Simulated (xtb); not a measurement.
# Two attempts at C4H6O (SMILES CC1=CCO1)

Aim: a single-point energy of C4H6O at GFN2-xTB.

The results are computed with xtb 6.7.1.

1 further run of the same task is left out (set aside as unsound or not needed).

### Step 1. The molecule

The species is C4H6O (11 atoms), meant as a singlet with charge 0. As SMILES, `CC1=CCO1`. The coordinates come from a GFN2-xTB relaxation.

Bond lengths: C1–C2 1.479 Å, C2–C3 1.339 Å, C3–C4 1.502 Å, C2–O5 1.389 Å, C4–O5 1.444 Å, C1–H6 1.087 Å, C1–H7 1.089 Å, C1–H8 1.089 Å, C3–H9 1.067 Å, C4–H10 1.089 Å, C4–H11 1.090 Å. Some angles: C1–C2–C3 140.1°, C1–C2–O5 123.3°, C3–C2–O5 96.6°, C2–C3–C4 87.7°, C3–C4–O5 87.4°, C2–O5–C4 88.2°, C2–C1–H6 109.1°, C2–C1–H7 110.5°, C2–C1–H8 110.5°, C2–C3–H9 137.8°.

### Step 2. Try one

File input.xyz:

```xyz
11
C4H6O
C     -1.52271     0.69745     0.50163
C     -0.23159     0.12381     0.06276
C      0.55764    -0.93077     0.30083
C      1.50694    -0.37639    -0.72211
O      0.57864     0.71564    -0.89714
H     -1.70913     1.61579    -0.04949
H     -1.49891     0.91676     1.56805
H     -2.33398    -0.00467     0.31609
H      0.55387    -1.79526     0.92630
H      2.47133    -0.01998    -0.36169
H      1.62790    -0.94239    -1.64523
```

Started as:

```sh
$ xtb --iterations 3 --uhf 0 --gfn 2 --sp -- input.xyz | tee out.txt
```

What it wrote:

```text
* xtb version 6.7.1
   ID    Z sym.   atoms
    1    6 C      1-4
    2    8 O      5
    3    1 H      6-11

           -------------------------------------------------
          |                Calculation Setup                |
           -------------------------------------------------

          program call               : xtb --iterations 3 --uhf 0 --gfn 2 --sp -- input.xyz
          coordinate file            : input.xyz
          omp threads                :                     1

           -------------------------------------------------
          |                 G F N 2 - x T B                 |
           -------------------------------------------------

[... 2 lines left out ...]
        zeta-weighting                 0.500000
[... 34 lines left out ...]
          :  -> SCF convergence          0.1000000E-05 Eh   :
          :  -> wf. convergence          0.1000000E-03 e    :
[... 10 lines left out ...]
   *** convergence criteria cannot be satisfied within 3 iterations ***
[... 1 line left out ...]
         #    Occupation            Energy/Eh            Energy/eV
      -------------------------------------------------------------
         1        2.0000           -0.7086056             -19.2821
       ...           ...                  ...                  ...
         8        2.0000           -0.5273860             -14.3509
         9        2.0000           -0.4945297             -13.4568
        10        2.0000           -0.4796027             -13.0507
[... 8 lines of this table left out ...]
        19                          0.1586187               4.3162
       ...                                ...                  ...
        26                          0.7517492              20.4561
      -------------------------------------------------------------
                  HL-Gap            0.1839515 Eh            5.0056 eV
             Fermi-level           -0.2895768 Eh           -7.8798 eV

 SCC (total)                   0 d,  0 h,  0 min,  0.007 sec
 SCC setup                      ...        0 min,  0.000 sec (  2.255%)
 Dispersion                     ...        0 min,  0.000 sec (  1.689%)
 classical contributions        ...        0 min,  0.000 sec (  0.405%)
 integral evaluation            ...        0 min,  0.001 sec ( 19.873%)
 iterations                     ...        0 min,  0.002 sec ( 22.699%)
 molecular gradient             ...        0 min,  0.003 sec ( 49.151%)
 printout                       ...        0 min,  0.000 sec (  3.480%)

########################################################################
[ERROR] Program stopped due to fatal error
-3- Single point calculation terminated
-2- xtb_calculator_singlepoint: Electronic structure method terminated
-1- scf: Self consistent charge iterator did not converge
########################################################################
```

Standard error:

```text
ERROR STOP
Error termination. Backtrace:
abnormal termination of xtb
```

It took 0.13 s on 1 thread of Intel Xeon at 2.50GHz (Skylake/Cascade Lake), shared host.

### Step 3. What went wrong

The iterations ended before the threshold was met.

The log says `1- scf: Self consistent charge iterator did not converge`. 

### Step 4. The mended input

File .CHRG:

```
0
```

File .UHF:

```
0
```

File input.inp:

```
$scc
   maxiterations=20
$end
```

File mol.xyz:

```xyz
11

C     -1.52271     0.69745     0.50163
C     -0.23159     0.12381     0.06276
C      0.55764    -0.93077     0.30083
C      1.50694    -0.37639    -0.72211
O      0.57864     0.71564    -0.89714
H     -1.70913     1.61579    -0.04949
H     -1.49891     0.91676     1.56805
H     -2.33398    -0.00467     0.31609
H      0.55387    -1.79526     0.92630
H      2.47133    -0.01998    -0.36169
H      1.62790    -0.94239    -1.64523
```

Started as:

```sh
$ xtb mol.xyz --gfn 2 --scc -I input.inp > out.txt
```

What it wrote, cut to the lines that bear on the results:

```text
* xtb version 6.7.1
[...]
          :  # basis functions                  26          :
[...]
          :  # electrons                        28          :
[...]
          :  Hamiltonian                  GFN2-xTB          :
[...]
          :  net charge                          0          :
          :  unpaired electrons                  0          :
[...]
   *** convergence criteria satisfied after 11 iterations ***
[...]
         ::                     SUMMARY                     ::
         :::::::::::::::::::::::::::::::::::::::::::::::::::::
         :: total energy             -15.627933286896 Eh    ::
         :: gradient norm              0.000720798863 Eh/a0 ::
         :: HOMO-LUMO gap              4.855537096188 eV    ::
         ::.................................................::
         :: SCC energy               -15.829373293737 Eh    ::
         :: -> isotropic ES            0.019311582715 Eh    ::
         :: -> anisotropic ES          0.001362581371 Eh    ::
         :: -> anisotropic XC          0.004295073877 Eh    ::
         :: -> dispersion             -0.005112956680 Eh    ::
         :: repulsion energy           0.201440006841 Eh    ::
         :: add. restraining           0.000000000000 Eh    ::
         :: total charge              -0.000000000000 e     ::
         :::::::::::::::::::::::::::::::::::::::::::::::::::::
[...]
        14        2.0000           -0.3767227             -10.2511 (HOMO)
        15                         -0.1982850              -5.3956 (LUMO)
[...]
molecular dipole:
                 x           y           z       tot (Debye)
 q only:       -0.178      -0.287       0.325
   full:       -0.114      -0.319       0.307       1.163
molecular quadrupole (traceless):
[...]
          | TOTAL ENERGY              -15.627933286896 Eh   |
          | GRADIENT NORM               0.000720798863 Eh/α |
          | HOMO-LUMO GAP               4.855537096188 eV   |
           -------------------------------------------------
[...]
```

Standard error:

```text
normal termination of xtb
```

It took 0.095 s on 1 thread of Intel Xeon at 2.50GHz (Skylake/Cascade Lake), shared host.

### Step 5. Results

Level: GFN2-xTB.

| quantity | value |
| --- | --- |
| total energy | -15.62793 Eh |
| dipole moment | 1.16 D |
| HOMO energy | -10.25 eV |
| LUMO energy | -5.40 eV |
| HOMO–LUMO gap | 4.86 eV |
| dispersion energy | -13.42 kJ/mol |
| mean polarisability (D4 model) | 49.7 bohr³ |

What this shows: Mulliken charges run from -0.30 on O5 to +0.14 on C2.
